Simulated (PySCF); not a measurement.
Molecule: SMILES FC(F)Cl, CHClF₂.

Mapped SMILES: `[F:1][CH:2]([F:3])[Cl:4]` (H(Xn): hydrogen on atom n).

Spin–spin couplings on one PBE0-D3(BJ)/def2-SVP geometry, PySCF 2.14.0 with density-fitted response routines, gas phase, non-relativistic, equivalent pairs averaged; isotopes $^{19}$F, $^{13}$C, $^{1}$H; functional B3LYP.

**Question.** How do the couplings (Hz) change with the basis set? Times are CPU seconds on shared hosts with different chips, so compare them loosely. Far from the basis limit: pcJ-0, 6-31G*, def2-TZVP, cc-pVTZ.

**Answer.** 
```tsv
basis set	functions	$^{1}J$(F1,C2)	$^{1}J$(C2,H(C2))	$^{2}J$(F1,H(C2))	$^{2}J$(F1,F3)	core-s
pcJ-0	59	-507.8	193.0	45.0	-13.6	4.1
6-31G*	62	-273.1	220.3	62.2	168.6	4.7
pcJ-1	122	-371.0	235.8	70.2	107.4	5.5
def2-TZVP	136	-400.0	226.2	65.6	67.9	12
cc-pVTZ	138	-348.5	213.3	52.8	80.6	12
aug-cc-pVTZ-J	226	-377.5	241.2	73.5	103.1	26
pcJ-2	231	-372.3	238.2	73.1	105.6	26
```

The Fermi-contact term samples the wavefunction at the nucleus, which is why sets with added tight s functions (names with J) are made for couplings.

Hardware for the timed runs behind this: one thread of Arm Neoverse N1 (where recorded). Some machines were shared with other jobs.
